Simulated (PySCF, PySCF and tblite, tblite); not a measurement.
# C₄H₇NS: a path driven as rotation about a bond, and NMR exchange

Aim: the barrier and rate of rotation about a bond in C₄H₇NS (`CN/C=C/C=S`), and what it does to NMR lines.

Computed with tblite 0.8.0 (tight binding) and PySCF 2.14.0 (DFT, with response routines of our own); each step states its level. Atoms count from 0 throughout.

## 1. The molecule as given

13 atoms, charge 0, multiplicity 1; geometry from: force field or distance geometry start.

Bonds of the start (Å): C0–H6 1.10, C0–H7 1.09, C0–H8 1.10, C0–N1 1.43, C2–C3 1.33, C2–H10 1.09, C3–C4 1.49, C3–H11 1.09, C4–H12 1.10, C4–S5 1.67, N1–C2 1.39, N1–H9 1.02.

## 2. GFN2-xTB relaxation, start minimum

What the job is given:

```
{"job": {"xc": "GFN2-xTB", "basis": "xTB", "kind": "relax"}, "charge": 0, "multiplicity": 1}
C     -2.235500     0.545300     0.136900
N     -1.119900    -0.353700     0.130100
C      0.204100     0.043300     0.241000
C      1.272600    -0.696500    -0.022400
C      2.680700    -0.237200     0.114800
S      3.238800     1.292100     0.503200
H     -3.173900    -0.017500     0.221500
H     -2.268400     1.124500    -0.790500
H     -2.185300     1.241000     0.982100
H     -1.271200    -1.244600    -0.333000
H      0.288000     1.080100     0.561400
H      1.158700    -1.740900    -0.321500
H      3.406900    -1.035400    -0.094500
```

The run is started by

```
$ OMP_NUM_THREADS=1 python ens_run.py task.json out
```

One launch serves the whole session.

What it wrote:

```text
step      E/eV     max force
  0    -496.55635    3.038
  1    -496.68073    1.945
  2    -496.73203    0.602
  3    -496.75490    0.489
  4    -496.76515    0.407
  5    -496.77251    0.276
  6    -496.77973    0.315
  7    -496.78729    0.355
  8    -496.79321    0.329
  9    -496.79764    0.170
 10    -496.80034    0.143
 11    -496.80185    0.101
 12    -496.80276    0.106
 13    -496.80351    0.091
 14    -496.80429    0.095
 15    -496.80504    0.085
 16    -496.80569    0.069
 17    -496.80626    0.068
 18    -496.80683    0.079
 19    -496.80749    0.092
 20    -496.80830    0.078
 21    -496.80923    0.101
 22    -496.81013    0.091
 23    -496.81091    0.096
 24    -496.81161    0.102
 25    -496.81222    0.075
 26    -496.81265    0.057
 27    -496.81294    0.053
 28    -496.81322    0.066
 29    -496.81365    0.081
 30    -496.81425    0.085
 31    -496.81486    0.069
 32    -496.81525    0.052
 33    -496.81541    0.044
 34    -496.81552    0.040
 35    -496.81567    0.033
 36    -496.81580    0.035
 37    -496.81590    0.033
 38    -496.81602    0.036
 39    -496.81622    0.051
 40    -496.81656    0.070
 41    -496.81708    0.086
 42    -496.81779    0.088
 43    -496.81878    0.078
 44    -496.82013    0.082
 45    -496.82163    0.076
 46    -496.82248    0.063
 47    -496.82283    0.064
 48    -496.82266    0.113
 49    -496.82353    0.078
 50    -496.82394    0.057
 51    -496.82504    0.051
 52    -496.82522    0.049
 53    -496.82590    0.049
 54    -496.82636    0.048
 55    -496.82668    0.061
 56    -496.82692    0.059
 57    -496.82733    0.072
 58    -496.82784    0.054
 59    -496.82803    0.109
 60    -496.82848    0.029
 61    -496.82860    0.025
 62    -496.82881    0.039
 63    -496.82899    0.038
 64    -496.82949    0.039
 65    -496.82977    0.028
 66    -496.82977    0.048
 67    -496.82989    0.023
 68    -496.82992    0.020
 69    -496.83004    0.016
 70    -496.83010    0.026
 71    -496.83017    0.030
 72    -496.83024    0.030
 73    -496.83032    0.021
 74    -496.83040    0.021
 75    -496.83049    0.030
 76    -496.83056    0.030
 77    -496.83061    0.023
 78    -496.83065    0.014
 79    -496.83068    0.009
 80    -496.83068    0.006
 81    -496.83069    0.004
 82    -496.83069    0.003
```

The energy fell by 0.274 eV, and the atoms moved 0.34 Å (root mean square).

## 3. Relaxed scan, rotation

What the job is given:

```
{"job": {"xc": "GFN2-xTB", "basis": "xTB", "coordinate": [["t", [1, 2, 3, 4], 0.25], ["t", [1, 2, 3, 11], 0.25], ["t", [10, 2, 3, 4], 0.25], ["t", [10, 2, 3, 11], 0.25]], "kind": "drive"}, "charge": 0, "multiplicity": 1}
C     -2.207185     0.555143     0.137202
N     -1.065545    -0.281985    -0.104348
C      0.200023     0.063092     0.148075
C      1.292234    -0.718526    -0.081791
C      2.598685    -0.286334     0.211732
S      3.009774     1.170129     0.853986
H     -2.895791     0.077175     0.838781
H     -2.745322     0.753718    -0.793370
H     -1.877688     1.501763     0.559903
H     -1.240674    -1.194472    -0.499748
H      0.353135     1.047996     0.570399
H      1.168798    -1.707307    -0.503924
H      3.405166    -0.979905    -0.007743
```

What it wrote:

```text
point  coordinate     E/eV
  0    -76.000     -496.77293
  1    -62.100     -496.60122
  2    -47.900     -496.32328
  3    -33.400     -495.96242
  4    -14.400     -496.43258
  5     -0.600     -496.48302
  6     13.400     -496.36368
  7     27.300     -496.13257
  8     41.300     -495.79289
  9     55.300     -495.34046
 10     69.300     -494.77846
 11     83.400     -494.11466
```

The highest point is number 11, 61.3 kcal/mol above the first.

## 4. Nudged elastic band, leg 1

The job, as its differences from that of step 3:

```diff
@@ -1,2 +1,2 @@
-{"job": {"xc": "GFN2-xTB", "basis": "xTB", "coordinate": [["t", [1, 2, 3, 4], 0.25], ["t", [1, 2, 3, 11], 0.25], ["t", [10, 2, 3, 4], 0.25], ["t", [10, 2, 3, 11], 0.25]], "kind": "drive"}, "charge": 0, "multiplicity": 1}
+{"job": {"xc": "GFN2-xTB", "basis": "xTB", "kind": "neb"}, "charge": 0, "multiplicity": 1}
 C     -2.207185     0.555143     0.137202
```

What it wrote:

```text
image   E - E0 / eV
  0       0.0000
  1       0.0778
  2       0.3905
  3       0.8295
  4       0.4710
  5       0.3692
  6       0.3280
```

The run did not converge, so its numbers are no properties of the molecule.

## 5. Saddle search, leg 1

What the job is given:

```
{"job": {"xc": "GFN2-xTB", "basis": "xTB", "kind": "saddle"}, "charge": 0, "multiplicity": 1}
C     -2.178100     0.535105     0.104145
N     -0.971899    -0.251058     0.110464
C      0.216737     0.206405    -0.265884
C      1.332528    -0.613720    -0.460293
C      2.522911    -0.396413     0.212209
S      2.718834     0.742326     1.405612
H     -2.902457     0.090697     0.783187
H     -2.624997     0.593047    -0.892938
H     -1.947234     1.545012     0.440665
H     -1.079466    -1.256616     0.169409
H      0.281391     1.277124    -0.426891
H      1.261921    -1.435040    -1.163761
H      3.369831    -1.036870    -0.015925
```

What it wrote:

```text
step      E/eV     max force
  0    -495.96242   0.8226
  1    -496.11222   0.6457
  2    -496.20134   0.4962
  3    -496.28376   0.5100
  4    -496.36488   0.4136
  5    -496.41302   0.4165
  6    -496.48961   0.3148
  7    -496.55363   0.2800
  8    -496.60871   0.3218
  9    -496.66783   0.3439
 10    -496.70922   0.4019
 11    -496.74646   0.2721
 12    -496.77535   0.3457
 13    -496.79706   0.3805
 14    -496.81215   0.3810
 15    -496.81892   0.3067
 16    -496.82317   0.1666
 17    -496.81923   0.1469
 18    -496.81264   0.0808
 19    -496.80932   0.1037
 20    -496.80046   0.0822
 21    -496.78986   0.0697
 22    -496.77720   0.1070
 23    -496.76347   0.2815
 24    -496.77697   0.0693
 25    -496.77729   0.0889
 26    -496.76996   0.0718
 27    -496.75812   0.0871
 28    -496.74540   0.0846
 29    -496.72731   0.1556
 30    -496.74041   0.0833
 31    -496.73299   0.0902
 32    -496.72496   0.1226
 33    -496.71460   0.1065
 34    -496.70563   0.1173
 35    -496.68958   0.1030
 36    -496.67493   0.1708
 37    -496.65785   0.3456
 38    -496.67138   0.1070
 39    -496.65962   0.1195
 40    -496.65134   0.1180
 41    -496.63695   0.1176
 42    -496.61716   0.1296
 43    -496.60832   0.1268
 44    -496.58640   0.2581
 45    -496.60288   0.1189
 46    -496.59596   0.1239
 47    -496.58751   0.1284
 48    -496.58160   0.1343
 49    -496.57314   0.1781
 50    -496.57946   0.1406
 51    -496.60499   0.1303
 52    -496.63170   0.2308
 53    -496.61520   0.1265
 54    -496.63241   0.1217
 55    -496.65138   0.1909
 56    -496.65088   0.1626
 57    -496.64082   0.2821
 58    -496.64652   0.1197
 59    -496.65483   0.1393
 60    -496.66259   0.1486
 61    -496.68341   0.1147
 62    -496.70502   0.1136
 63    -496.73921   0.2153
 64    -496.71449   0.1009
 65    -496.73239   0.1043
 66    -496.74687   0.0851
 67    -496.76721   0.1387
 68    -496.78092   0.1851
 69    -496.77832   0.2924
 70    -496.78655   0.1891
lowest wavenumbers (cm-1): 109.3 115.6 132.1 203.0 283.4 314.7
```

The run did not converge, so its numbers are no properties of the molecule.

Point group C1; 0 imaginary modes.

## 6. Saddle search, leg 1

What the job is given:

```
{"job": {"xc": "GFN2-xTB", "basis": "xTB", "kind": "saddle"}, "charge": 0, "multiplicity": 1}
C     -2.086658     0.595415     0.137848
N     -0.940043    -0.271579     0.020133
C      0.332206     0.142268    -0.118933
C      1.381324    -0.797398    -0.507389
C      2.491312    -0.422506     0.145782
S      1.966929     0.741719     1.313741
H     -2.747264     0.244473     0.931793
H     -2.662319     0.633192    -0.795008
H     -1.754980     1.602901     0.377223
H     -1.132448    -1.264770     0.059901
H      0.415458     1.175820    -0.426543
H      1.224481    -1.634579    -1.165947
H      3.512001    -0.744956     0.027398
```

What it wrote:

```text
step      E/eV     max force
  0    -496.00114   0.2967
  1    -496.00695   0.3116
  2    -496.02363   0.2809
  3    -496.02889   0.0650
  4    -496.02845   0.2541
  5    -496.03013   0.0679
  6    -496.03148   0.0258
  7    -496.03267   0.0845
  8    -496.03214   0.0121
  9    -496.03289   0.0273
 10    -496.03355   0.0326
 11    -496.03412   0.0177
 12    -496.03457   0.0514
 13    -496.03438   0.0073
 14    -496.03465   0.0165
 15    -496.03484   0.0195
 16    -496.03497   0.0110
 17    -496.03500   0.0097
 18    -496.03501   0.0014
lowest wavenumbers (cm-1): -328.2 91.2 133.3 198.5 321.1 409.5
```

Point group C1; 1 imaginary mode, 328i cm⁻¹, carried by S5, C2, N1. Steps downhill from it reached both ends.

## 7. Shieldings, start: PBE0/pcSseg-1

What the job is given:

```
{"job": {"kind": "nmr", "xc": "PBE0", "basis": "pcSseg-1", "pop": false}, "charge": 0, "multiplicity": 1}
C     -2.207185     0.555143     0.137202
N     -1.065545    -0.281985    -0.104348
C      0.200023     0.063092     0.148075
C      1.292234    -0.718526    -0.081791
C      2.598685    -0.286334     0.211732
S      3.009774     1.170129     0.853986
H     -2.895791     0.077175     0.838781
H     -2.745322     0.753718    -0.793370
H     -1.877688     1.501763     0.559903
H     -1.240674    -1.194472    -0.499748
H      0.353135     1.047996     0.570399
H      1.168798    -1.707307    -0.503924
H      3.405166    -0.979905    -0.007743
```

What it wrote:

```text
coarse grid: 11376 points
cycle   1  E = -609.0124768007  dE =  8.394e-01  |g| = 3.927e-01  |ddm| = 3.338e+00
cycle   2  E = -608.8979277826  dE =  1.145e-01  |g| = 7.348e-01  |ddm| = 1.849e+00
cycle   3  E = -609.0735506349  dE = -1.756e-01  |g| = 1.226e-01  |ddm| = 1.199e+00
cycle   4  E = -609.0769576970  dE = -3.407e-03  |g| = 4.358e-02  |ddm| = 1.547e-01
cycle   5  E = -609.0774124116  dE = -4.547e-04  |g| = 2.203e-02  |ddm| = 8.751e-02
cycle   6  E = -609.0775377644  dE = -1.254e-04  |g| = 5.294e-03  |ddm| = 3.077e-02
cycle   7  E = -609.0775447296  dE = -6.965e-06  |g| = 1.520e-03  |ddm| = 6.441e-03
final grid: 105176 points
cycle   8  E = -609.1130707659  dE = -1.540e-05  |g| = 1.047e-02  |ddm| = 3.051e-02
cycle   9  E = -609.1129977413  dE =  7.302e-05  |g| = 1.846e-02  |ddm| = 3.474e-02
cycle  10  E = -609.1131006275  dE = -1.029e-04  |g| = 1.820e-03  |ddm| = 2.674e-02
cycle  11  E = -609.1131015861  dE = -9.586e-07  |g| = 2.446e-04  |ddm| = 2.486e-03
cycle  12  E = -609.1131015985  dE = -1.238e-08  |g| = 1.521e-04  |ddm| = 4.414e-04
cycle  13  E = -609.1131016040  dE = -5.451e-09  |g| = 5.106e-05  |ddm| = 1.738e-04
cycle  14  E = -609.1131016047  dE = -7.432e-10  |g| = 1.521e-05  |ddm| = 8.999e-05
converged SCF energy = -609.1131016047

GIAO shielding tensors (ppm)
atom      isotropic    diamagn.    paramagn.     s11        s22        s33       span
  0 C      149.125     243.386     -94.261    129.921    130.311    187.143     57.223
  1 N      152.286     326.435    -174.149     69.050    184.677    203.132    134.083
  2 C       33.602     255.821    -222.219    -53.191     22.517    131.481    184.672
  3 C       72.241     255.959    -183.718    -13.762     83.394    147.090    160.852
  4 C      -38.496     252.011    -290.507   -194.957    -70.867    150.335    345.292
  5 S     -107.082    1056.358   -1163.439   -969.599   -151.519    799.873   1769.472
  6 H       28.316      27.327       0.988     23.739     26.417     34.790     11.051
  7 H       28.315      27.556       0.759     23.734     26.421     34.791     11.057
  8 H       28.514      28.661      -0.146     25.012     27.594     32.937      7.925
  9 H       27.545      34.837      -7.292     19.808     29.761     33.066     13.258
 10 H       23.435      30.925      -7.490     19.224     23.276     27.805      8.582
 11 H       25.538      33.085      -7.547     23.065     24.643     28.905      5.839
 12 H       21.549      27.444      -5.895     17.380     20.194     27.072      9.692
```

Run time: 8.8 s. Hardware: 1 thread of Intel Xeon 6975P-C, shared host; peak memory 0.71 GiB.

Key values: HOMO -5.57 eV, LUMO -1.68 eV; dipole 6.89 D.

(Continued in part 2 of 2.)
